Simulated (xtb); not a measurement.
# GFN2-xTB run of CH4Si (SMILES C[SiH])

Wanted: a structure relaxation of CH4Si. 

The calculation is run with xtb 6.7.1 later snapshot.

3 further runs of the same task are left out: 3 set aside as unsound or not needed.

## (1) The molecule

CH4Si: 6 atoms, total charge 0, spin state singlet. As SMILES, `C[SiH]`. All atoms were displaced at random from a relaxed shape. The run starts from this shape.

Bond lengths: C1–Si2 1.920 Å, C1–H3 1.069 Å, C1–H4 1.067 Å, C1–H5 1.266 Å, Si2–H6 1.504 Å. Angles: C1–Si2–H6 96.6°, Si2–C1–H3 110.8°, Si2–C1–H4 113.8°, Si2–C1–H5 106.1°, H3–C1–H4 114.5°, H3–C1–H5 104.2°, H4–C1–H5 106.5°.

## (2) A geometry optimisation at GFN2-xTB

File .CHRG:

```
0
```

File .UHF:

```
0
```

File mol.xyz:

```xyz
6
start
C     -0.11873    -0.43913    -0.37083
Si     0.90395     0.23982     1.10558
H     -1.15869    -0.47589    -0.12695
H      0.27094    -1.34108    -0.78606
H     -0.04488     0.43776    -1.28069
H      0.08453     1.48122     1.32751
```

Command:

```console
$ xtb mol.xyz --gfn2 -o lax > mol.out 2> xtb.err
```

Log:

```text
* xtb version 6.7.1
   ID    Z sym.   atoms
    1    6 C      1
    2   14 Si     2
    3    1 H      3-6

           -------------------------------------------------
          |                Calculation Setup                |
           -------------------------------------------------

          program call               : xtb mol.xyz --gfn2 -o lax
          coordinate file            : mol.xyz
          omp threads                :                     1

           -------------------------------------------------
          |                 G F N 2 - x T B                 |
           -------------------------------------------------

      * Hamiltonian:
        H0-scaling (s, p, d)           1.850000    2.230000    2.230000
        zeta-weighting                 0.500000
      * Dispersion:
        s8                             2.700000
        a1                             0.520000
        a2                             5.000000
        s9                             5.000000
      * Repulsion:
        kExp                           1.500000    1.000000
        rExp                           1.000000
      * Coulomb:
        alpha                          2.000000
        third order                    shell-resolved
        anisotropic                    true
        a3                             3.000000
        a5                             4.000000
        cn-shift                       1.200000
        cn-exp                         4.000000
        max-rad                        5.000000

          ...................................................
          :                      SETUP                      :
          :.................................................:
          :  # basis functions                  18          :
          :  # atomic orbitals                  17          :
          :  # shells                            9          :
          :  # electrons                        12          :
          :  max. iterations                   250          :
          :  Hamiltonian                  GFN2-xTB          :
          :  restarted?                      false          :
          :  GBSA solvation                  false          :
          :  PC potential                    false          :
          :  electronic temp.          300.0000000     K    :
          :  accuracy                    1.0000000          :
          :  -> integral cutoff          0.2500000E+02      :
          :  -> integral neglect         0.1000000E-07      :
          :  -> SCF convergence          0.1000000E-05 Eh   :
          :  -> wf. convergence          0.1000000E-03 e    :
          :  Broyden damping             0.4000000          :
          :  net charge                          0          :
          :  unpaired electrons                  0          :
          ...................................................

 iter      E             dE          RMSdq      gap      omega  full diag
   1     -5.8657673 -0.586577E+01  0.932E+00    1.70       0.0  T
   2     -5.8761811 -0.104137E-01  0.639E+00    1.98       1.0  T
   3     -5.8739024  0.227862E-02  0.256E+00    2.04       1.0  T
[... 8 lines of this table left out ...]
  12     -5.8793396 -0.123939E-09  0.716E-05    2.28     570.1  T

   *** convergence criteria satisfied after 12 iterations ***

         #    Occupation            Energy/Eh            Energy/eV
      -------------------------------------------------------------
         1        2.0000           -0.6393851             -17.3986
         2        2.0000           -0.5326159             -14.4932
         3        2.0000           -0.4598122             -12.5121
[... 7 lines of this table left out ...]
        11                         -0.0360335              -0.9805
       ...                                ...                  ...
        17                          0.6215152              16.9123
      -------------------------------------------------------------
                  HL-Gap            0.0836571 Eh            2.2764 eV
             Fermi-level           -0.2731217 Eh           -7.4320 eV

 SCC (total)                   0 d,  0 h,  0 min,  0.002 sec
 SCC setup                      ...        0 min,  0.000 sec (  2.498%)
 Dispersion                     ...        0 min,  0.000 sec (  1.081%)
 classical contributions        ...        0 min,  0.000 sec (  0.226%)
 integral evaluation            ...        0 min,  0.000 sec ( 13.135%)
 iterations                     ...        0 min,  0.001 sec ( 63.688%)
 molecular gradient             ...        0 min,  0.000 sec ( 17.201%)
 printout                       ...        0 min,  0.000 sec (  1.723%)

[... 3 lines left out ...]
         :: total energy              -5.818136176186 Eh    ::
[... 32 lines left out ...]
          :   energy convergence         0.2000000E-04 Eh   :
          :   grad. convergence          0.2500000E-02 Eh/α :
[... 26 lines left out ...]
 * total energy  :    -5.8181362 Eh     change       -0.4281020E-12 Eh
[... 16 lines left out ...]
 * total energy  :    -5.8295446 Eh     change       -0.1140844E-01 Eh
[... 16 lines left out ...]
 * total energy  :    -5.8292733 Eh     change        0.2712769E-03 Eh
[... 16 lines left out ...]
 * total energy  :    -5.8312425 Eh     change       -0.1969168E-02 Eh
[... 18 lines left out ...]
 * total energy  :    -5.8312760 Eh     change       -0.3344502E-04 Eh
[... 18 lines left out ...]
 * total energy  :    -5.8312760 Eh     change       -0.7461553E-07 Eh
[... 4 lines left out ...]
   *** GEOMETRY OPTIMIZATION CONVERGED AFTER 6 ITERATIONS ***
[... 2 lines left out ...]
 total energy gain   :        -0.0131399 Eh       -8.2454 kcal/mol
[... 15 lines left out ...]
 final structure:
[... 27 lines left out ...]
          |                Final Singlepoint                |
[... 18 lines left out ...]
          :  -> SCF convergence          0.1000000E-05 Eh   :
          :  -> wf. convergence          0.1000000E-03 e    :
[... 5 lines left out ...]
 iter      E             dE          RMSdq      gap      omega  full diag
   1     -5.8997542 -0.589975E+01  0.171E-05    2.26       0.0  T
   2     -5.8997542 -0.905942E-13  0.889E-06    2.26    4594.5  T
   3     -5.8997542 -0.177636E-14  0.350E-06    2.26   11668.9  T

   *** convergence criteria satisfied after 3 iterations ***

         #    Occupation            Energy/Eh            Energy/eV
      -------------------------------------------------------------
         1        2.0000           -0.6401509             -17.4194
         2        2.0000           -0.5373914             -14.6232
         3        2.0000           -0.4534502             -12.3390
[... 7 lines of this table left out ...]
        11                         -0.0371114              -1.0099
       ...                                ...                  ...
        17                          0.6334390              17.2368
      -------------------------------------------------------------
                  HL-Gap            0.0829911 Eh            2.2583 eV
             Fermi-level           -0.2720485 Eh           -7.4028 eV

 SCC (total)                   0 d,  0 h,  0 min,  0.001 sec
 SCC setup                      ...        0 min,  0.000 sec (  3.629%)
 Dispersion                     ...        0 min,  0.000 sec (  0.997%)
 classical contributions        ...        0 min,  0.000 sec (  0.487%)
 integral evaluation            ...        0 min,  0.000 sec ( 24.892%)
 iterations                     ...        0 min,  0.000 sec ( 25.887%)
 molecular gradient             ...        0 min,  0.000 sec ( 38.972%)
 printout                       ...        0 min,  0.000 sec (  3.729%)

         :::::::::::::::::::::::::::::::::::::::::::::::::::::
         ::                     SUMMARY                     ::
         :::::::::::::::::::::::::::::::::::::::::::::::::::::
         :: total energy              -5.831276031276 Eh    ::
         :: gradient norm              0.001188207604 Eh/a0 ::
         :: HOMO-LUMO gap              2.258303605864 eV    ::
         ::.................................................::
         :: SCC energy                -5.899754108123 Eh    ::
         :: -> isotropic ES            0.003909445859 Eh    ::
         :: -> anisotropic ES         -0.001190405433 Eh    ::
         :: -> anisotropic XC         -0.006404782442 Eh    ::
         :: -> dispersion             -0.002268235609 Eh    ::
         :: repulsion energy           0.068478076847 Eh    ::
         :: add. restraining           0.000000000000 Eh    ::
         :: total charge              -0.000000000000 e     ::
         :::::::::::::::::::::::::::::::::::::::::::::::::::::

           -------------------------------------------------
          |                Property Printout                |
           -------------------------------------------------

    * Orbital Energies and Occupations

         #    Occupation            Energy/Eh            Energy/eV
      -------------------------------------------------------------
         1        2.0000           -0.6401509             -17.4194
         2        2.0000           -0.5373914             -14.6232
         3        2.0000           -0.4534502             -12.3390
[... 13 lines of this table left out ...]
        17                          0.6334390              17.2368
      -------------------------------------------------------------
                  HL-Gap            0.0829911 Eh            2.2583 eV
             Fermi-level           -0.2720485 Eh           -7.4028 eV

     #   Z          covCN         q      C6AA      α(0)
     1   6          3.646    -0.190    24.628     7.132
     2  14          1.779     0.297   189.208    29.233
     3   1          0.924     0.009     2.902     2.664
     4   1          0.925    -0.003     3.106     2.756
     5   1          0.925     0.009     2.903     2.664
     6   1          0.907    -0.123     6.435     3.968

 Mol. C6AA /au·bohr⁶  :        679.635392
 Mol. C8AA /au·bohr⁸  :      28140.613674
 Mol. α(0) /au        :         48.417119

Wiberg/Mayer (AO) data.
largest (>0.10) Wiberg bond orders for each atom

 ---------------------------------------------------------------------------
     #   Z sym  total        # sym  WBO       # sym  WBO       # sym  WBO
 ---------------------------------------------------------------------------
     1   6      3.961 --     4      0.996     5      0.984     3      0.984
                             2      0.966
     2  14      1.950 --     1      0.966     6      0.952
     3   1      1.000 --     1      0.984
     4   1      1.000 --     1      0.996
     5   1      1.000 --     1      0.984
     6   1      0.985 --     2      0.952
 ---------------------------------------------------------------------------

Topologies differ in total number of bonds
Writing topology from bond orders to xtbtopo.mol

molecular dipole:
                 x           y           z       tot (Debye)
 q only:        0.487      -0.075       0.434
   full:       -0.204       0.095      -0.130       0.660
molecular quadrupole (traceless):
                xx          xy          yy          xz          yz          zz
 q only:        1.167       0.221      -1.667       1.425      -1.098       0.500
  q+dip:       -0.151      -0.199       0.829      -1.388      -0.381      -0.679
   full:       -0.776       1.727       0.716      -2.986      -0.570       0.059

           -------------------------------------------------
          |                Geometry Summary                 |
           -------------------------------------------------

      molecular mass/u    :       44.1279976
   center of mass at/Å    :        0.5153174       0.0557516       0.5727101
  moments of inertia/u·Å² :        0.5232261E+01   0.4177869E+02   0.4388857E+02
rotational constants/cm⁻¹ :        0.3221864E+01   0.4034984E+00   0.3841008E+00

 * 3 selected distances

     #   Z          #   Z                                           value/Å
     1   6          3   1                                         1.0910923 (max)
     1   6          4   1                                         1.0889212 (min)
     1   6          5   1                                         1.0896870

 * 1 distinct bonds (by element types)

   Z      Z             #   av. dist./Å        max./Å        min./Å
   1 H    6 C           3     1.0899002     1.0910923     1.0889212

optimized geometry written to: xtbopt.xyz

           -------------------------------------------------
          | TOTAL ENERGY               -5.831276031276 Eh   |
          | GRADIENT NORM               0.001188207604 Eh/α |
          | HOMO-LUMO GAP               2.258303605864 eV   |
           -------------------------------------------------

------------------------------------------------------------------------
------------------------------------------------------------------------
 total:
 * wall-time:     0 d,  0 h,  0 min,  0.014 sec
 *  cpu-time:     0 d,  0 h,  0 min,  0.014 sec
 * ratio c/w:     1.000 speedup
 SCF:
 * wall-time:     0 d,  0 h,  0 min,  0.002 sec
 *  cpu-time:     0 d,  0 h,  0 min,  0.002 sec
 * ratio c/w:     1.000 speedup
 ANC optimizer:
 * wall-time:     0 d,  0 h,  0 min,  0.007 sec
 *  cpu-time:     0 d,  0 h,  0 min,  0.007 sec
 * ratio c/w:     1.000 speedup
```

Standard error:

```text
normal termination of xtb
```

It also wrote xtbopt.xyz:

```text
6
 energy: -5.831276031276 gnorm: 0.001188207604 xtb: 6.7.1
C           -0.10973257453485       -0.36829376497302       -0.41124876194660
Si           0.88673684503923        0.24413359863077        1.10534038542275
H           -1.16257184808370       -0.51026039614270       -0.16253767679111
H            0.26307774536809       -1.31826012522237       -0.79115072325297
H           -0.05781406592285        0.35080429838017       -1.22832893475852
H            0.11742389813409        1.50457638932716        1.35648571132645
```

Run time: 0.025 s. Hardware: 1 thread of Arm Neoverse V2, shared host.

The path in brief:

```tsv
step	energy from the first frame kept (eV)
0	0.0000
1	-0.3104
2	-0.3031
3	-0.3566
4	-0.3576
5	-0.3576
```

After the run. Bond lengths: C1–Si2 1.915 Å, C1–H3 1.091 Å, C1–H4 1.089 Å, C1–H5 1.090 Å, Si2–H6 1.498 Å. Angles: C1–Si2–H6 97.7°, Si2–C1–H3 111.3°, Si2–C1–H4 112.2°, Si2–C1–H5 111.0°, H3–C1–H4 107.2°, H3–C1–H5 107.6°, H4–C1–H5 107.3°.

## (3) What came out

At GFN2-xTB:

| quantity | value |
| --- | --- |
| total energy at the end | -5.83128 Eh |
| dipole moment | 0.66 D |
| HOMO energy | -8.53 eV |
| LUMO energy | -6.27 eV |
| HOMO–LUMO gap | 2.26 eV |
| dispersion energy | -5.96 kJ/mol |
| mean polarisability (D4 model) | 48.4 bohr³ |

**Reading.** At the final geometry: Bond lengths: C1–Si2 1.915 Å, C1–H3 1.091 Å, C1–H4 1.089 Å, C1–H5 1.090 Å, Si2–H6 1.498 Å. Angles: C1–Si2–H6 97.7°, Si2–C1–H3 111.3°, Si2–C1–H4 112.2°, Si2–C1–H5 111.0°, H3–C1–H4 107.2°, H3–C1–H5 107.6°, H4–C1–H5 107.3°. The optimisation took 6 steps and changed the energy by -0.358 eV. Mulliken charges run from -0.19 on C1 to +0.30 on Si2.
